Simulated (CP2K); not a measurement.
# PBE/6-31G(d) (spherical functions) run of C3H6O2 (methyl acetate)

What is the energy change on altering one bond length of C3H6O2 (methyl acetate) at PBE/6-31G* (spherical functions)? 

Program for the calculation: CP2K 2026.2.

3 further runs of the same task are left out: 2 that didn't finish, 1 set aside as unsound or not needed.

### 1 Starting point

C3H6O2: 11 atoms, total charge 0, spin state singlet. As SMILES, `COC(C)=O`. Geometry: relaxed at PBE0-D4/def2-TZVP. This is one conformer, not always the lowest.

Bond lengths: C1–O2 1.423 Å, O2–C3 1.341 Å, C3–C4 1.498 Å, C3–O5 1.201 Å, C1–H6 1.091 Å, C1–H7 1.091 Å, C1–H8 1.088 Å, C4–H9 1.092 Å, C4–H10 1.087 Å, C4–H11 1.092 Å. Some angles: C1–O2–C3 115.2°, O2–C3–C4 111.1°, O2–C3–O5 123.3°, C4–C3–O5 125.6°, O2–C1–H6 110.7°, O2–C1–H7 110.7°, O2–C1–H8 105.9°, C3–C4–H9 109.9°, C3–C4–H10 109.5°, C3–C4–H11 109.9°.

### 2 The energy at PBE/6-31G(d) (spherical functions)

Input file mol.inp:

```
&GLOBAL
 PROJECT mol
 RUN_TYPE ENERGY
 PRINT_LEVEL MEDIUM
&END

&FORCE_EVAL
 METHOD Quickstep
 &DFT
  BASIS_SET_FILE_NAME ./6_31gs.basis
  POTENTIAL_FILE_NAME POTENTIAL
  &QS
   METHOD GAPW
   EPS_DEFAULT 1.0E-10
  &END
  ! real-space grids
  &MGRID
   CUTOFF 280
   REL_CUTOFF 50
   NGRIDS 4
  &END
  &POISSON
   PERIODIC NONE
   POISSON_SOLVER MULTIPOLE
  &END
  &SCF
   SCF_GUESS ATOMIC
   EPS_SCF 1.0E-06
   MAX_SCF 50
   &OT
    MINIMIZER CG
    PRECONDITIONER FULL_ALL
   &END
   &OUTER_SCF
    EPS_SCF 1.0E-06
    MAX_SCF 10
   &END
  &END
  &XC
   &XC_FUNCTIONAL
    &GGA_X_PBE
    &END
    &GGA_C_PBE
    &END
   &END
  &END
  &PRINT
   &MOMENTS
    PERIODIC F
    REFERENCE COM
    MAX_MOMENT 1
   &END
   &MO_CUBES
    NLUMO 3
    NHOMO -1
    WRITE_CUBE F
   &END
   &LOWDIN ON
   &END
   &HIRSHFELD OFF
   &END
  &END
 &END
 &SUBSYS
  &CELL
   ABC 11.6 10.7 9.2
   PERIODIC NONE
  &END
  &COORD
   C      4.417950     6.459500     5.073550
   O      5.213850     5.297100     4.869350
   C      6.383950     5.507600     4.248450
   C      7.143350     4.227500     4.083550
   O      6.751050     6.591300     3.883250
   H      4.949850     7.187000     5.688250
   H      4.165550     6.925400     4.119950
   H      3.517850     6.118800     5.580450
   H      7.335550     3.781500     5.061150
   H      8.082150     4.425200     3.572850
   H      6.548350     3.513000     3.511750
  &END
  &KIND C
   BASIS_SET 6-31Gs
   POTENTIAL ALL
   LEBEDEV_GRID 194
   RADIAL_GRID 100
  &END
  &KIND O
   BASIS_SET 6-31Gs
   POTENTIAL ALL
   LEBEDEV_GRID 194
   RADIAL_GRID 100
  &END
  &KIND H
   BASIS_SET 6-31Gs
   POTENTIAL ALL
   LEBEDEV_GRID 194
   RADIAL_GRID 100
  &END
 &END
&END
```

Started as:

```sh
$ OMP_NUM_THREADS=1 cp2k.psmp mol.inp > mol.out
```

Output:

```text
CP2K| version string:                                       CP2K version 2026.2
[...]
 GLOBAL| Method name                                                        CP2K
[...]
 GLOBAL| Run type                                                         ENERGY
[...]
 DFT| Spin restricted Kohn-Sham (RKS) calculation                            RKS
 DFT| Multiplicity                                                             1
[...]
 DFT| Charge                                                                   0
[...]
 FUNCTIONAL| GGA_X_PBE:
[...]
 FUNCTIONAL| GGA_C_PBE:
[...]
 QS| Method:                                                                GAPW
[...]
 QS| Density cutoff [a.u.]:                                                140.0
[...]
 QS| Relative density cutoff [a.u.]:                                        25.0
[...]
                             - Atoms:                                         11
[...]
                             - Spherical basis functions:                     82
[...]
 Number of electrons:                                                         40
[...]
     1 OT CG       0.15E+00    0.9     0.48743373      -252.2769476010 -2.52E+02
[...]
     3 OT CG       0.10E+00    0.9     0.00000085      -268.0611897644 -6.45E-10
  *** SCF run converged in     3 steps ***
[...]
  Overlap energy of the core charge distribution:               0.00000784440780
  Self energy of the core charge distribution:               -241.62132406610706
  Core Hamiltonian energy:                                    -31.60869102049129
  Hartree energy:                                              80.26148711329975
  Exchange-correlation energy:                                -14.96141114569651
[...]
                     Mulliken Population Analysis
 #  Atom  Element  Kind  Atomic population                           Net charge
       1     C        1          6.274443                             -0.274443
       2     O        2          8.381264                             -0.381264
       3     C        1          5.488753                              0.511247
       4     C        1          6.576960                             -0.576960
       5     O        2          8.396461                             -0.396461
       6     H        3          0.819786                              0.180214
       7     H        3          0.819938                              0.180062
       8     H        3          0.827240                              0.172760
       9     H        3          0.805217                              0.194783
      10     H        3          0.804650                              0.195350
      11     H        3          0.805288                              0.194712
 # Total charge                             40.000000                 -0.000000
[...]
  Dipole moment [Debye]
    X= -0.1022149E+01 Y= -0.1203875E+01 Z=  0.7171271E+00  Total=      1.7344665
[...]
 HOMO - LUMO gap [eV] :    5.503484
 ENERGY| Total FORCE_EVAL ( QS ) energy [hartree]           -268.061189764437472
[...]
```

Run time: 73 s. Hardware: 1 thread of Arm Neoverse V2, shared host; peak memory 0.59 GiB.

### 3 The distorted shape

Input file qs.inp:

```
&GLOBAL
  PROJECT_NAME qs
  RUN_TYPE ENERGY
  PRINT_LEVEL MEDIUM
&END

&FORCE_EVAL
  METHOD Quickstep
  &DFT
    BASIS_SET_FILE_NAME ./6_31gs.basis
    POTENTIAL_FILE_NAME POTENTIAL
    &QS
      METHOD GAPW
      EPS_DEFAULT 1.0E-10
    &END
    &MGRID
      CUTOFF 280
      REL_CUTOFF 50
      NGRIDS 4
    &END
    &POISSON
      PERIODIC NONE
      POISSON_SOLVER MULTIPOLE
    &END
    &SCF
      SCF_GUESS ATOMIC
      EPS_SCF 1.0E-07
      MAX_SCF 100
      ADDED_MOS 10
      &DIAGONALIZATION
        ALGORITHM STANDARD
      &END
      &MIXING
        METHOD BROYDEN_MIXING
        ALPHA 0.4
        NBUFFER 4
      &END
    &END
    &XC
      &XC_FUNCTIONAL
        &GGA_X_PBE
        &END
        &GGA_C_PBE
        &END
      &END
    &END
    &PRINT
      &MOMENTS
        PERIODIC F
        REFERENCE COM
        MAX_MOMENT 1
      &END
      &MO ON
        ENERGIES T
        OCCUPATION_NUMBERS T
        NDIGITS 6
        &EACH
          QS_SCF 0
        &END
        ADD_LAST NUMERIC
      &END
      &LOWDIN ON
      &END
      &HIRSHFELD OFF
      &END
    &END
  &END
  &SUBSYS
    &CELL
      ABC 11.6 11.3 9.7
      PERIODIC NONE
    &END
    &COORD
      C     -1.866123     0.414695     0.066136
      O     -1.070223    -0.747705    -0.138064
      C      0.099877    -0.537205    -0.758964
      C      0.859277    -1.817305    -0.923864
      O      0.466977     0.546495    -1.124164
      H     -0.908700     1.724200     1.172600
      H     -2.118523     0.880595    -0.887464
      H     -2.766223     0.073995     0.573036
      H      1.051477    -2.263305     0.053736
      H      1.798077    -1.619605    -1.434564
      H      0.264277    -2.531805    -1.495664
    &END
    &TOPOLOGY
      &CENTER_COORDINATES
      &END
    &END
    &KIND C
      BASIS_SET 6-31Gs
      POTENTIAL ALL
      LEBEDEV_GRID 194
      RADIAL_GRID 100
    &END
    &KIND O
      BASIS_SET 6-31Gs
      POTENTIAL ALL
      LEBEDEV_GRID 194
      RADIAL_GRID 100
    &END
    &KIND H
      BASIS_SET 6-31Gs
      POTENTIAL ALL
      LEBEDEV_GRID 194
      RADIAL_GRID 100
    &END
  &END
&END
```

Started as:

```sh
$ OMP_NUM_THREADS=1 cp2k.psmp qs.inp > qs.out
```

Output (excerpt; [...] marks lines left out):

```text
CP2K| version string:                                       CP2K version 2026.2
[...]
 GLOBAL| Method name                                                        CP2K
[...]
 GLOBAL| Run type                                                         ENERGY
[...]
 DFT| Spin restricted Kohn-Sham (RKS) calculation                            RKS
 DFT| Multiplicity                                                             1
[...]
 DFT| Charge                                                                   0
[...]
 FUNCTIONAL| GGA_X_PBE:
[...]
 FUNCTIONAL| GGA_C_PBE:
[...]
 QS| Method:                                                                GAPW
[...]
 QS| Density cutoff [a.u.]:                                                140.0
[...]
 QS| Relative density cutoff [a.u.]:                                        25.0
[...]
                             - Atoms:                                         11
[...]
                             - Spherical basis functions:                     82
[...]
 Number of electrons:                                                         40
[...]
     1 NoMix/Diag. 0.40E+00    1.1     0.64093541      -268.6698835612 -2.69E+02
[...]
    31 Broy./Diag. 0.40E+00    1.1     0.00000007      -267.9463750504  5.40E-07
  *** SCF run converged in    31 steps ***
[...]
  Overlap energy of the core charge distribution:               0.00000698663090
  Self energy of the core charge distribution:               -241.62132406610706
  Core Hamiltonian energy:                                    -31.99524892620000
  Hartree energy:                                              80.62594894418828
  Exchange-correlation energy:                                -14.79047000188909
[...]
                     Mulliken Population Analysis
 #  Atom  Element  Kind  Atomic population                           Net charge
       1     C        1          6.141742                             -0.141742
       2     O        2          8.357181                             -0.357181
       3     C        1          5.482427                              0.517573
       4     C        1          6.578943                             -0.578943
       5     O        2          8.373863                             -0.373863
[...]
  Dipole moment [Debye]
    X= -0.1057512E+01 Y= -0.2075298E+01 Z= -0.5561332E-01  Total=      2.3298686
 ENERGY| Total FORCE_EVAL ( QS ) energy [hartree]           -267.946375050400263
[...]
```

It took 36 s on 1 thread of Arm Neoverse V2, shared host; peak memory 0.94 GiB.

### 4 Results

At PBE/6-31G* (spherical functions):

| quantity | value |
| --- | --- |
| first shape: total energy | -268.06119 Eh |
| first shape: dipole moment | 1.73 D |
| first shape: HOMO energy | -5.83 eV |
| first shape: LUMO energy | -0.33 eV |
| first shape: HOMO–LUMO gap | 5.50 eV |
| distorted shape: total energy | -267.94638 Eh |
| distorted shape: dipole moment | 2.33 D |
| distorted shape: HOMO energy | -6.00 eV |
| distorted shape: LUMO energy | -2.40 eV |
| distorted shape: HOMO–LUMO gap | 3.60 eV |
| energy change with the C1–H6 bond stretched from 1.091 to 1.964 Å | 3.124 eV |

What this shows: One bond (distorted shape) is far stretched, which a spin-restricted single reference describes badly; a broken-symmetry solution may lie lower. With the C1–H6 bond stretched from 1.091 to 1.964 Å the energy rises by 3.12 eV (301 kJ/mol). The first shape isn't relaxed at this level, so the change isn't measured from a minimum. A restricted reference can't describe the breaking bond well at this length.
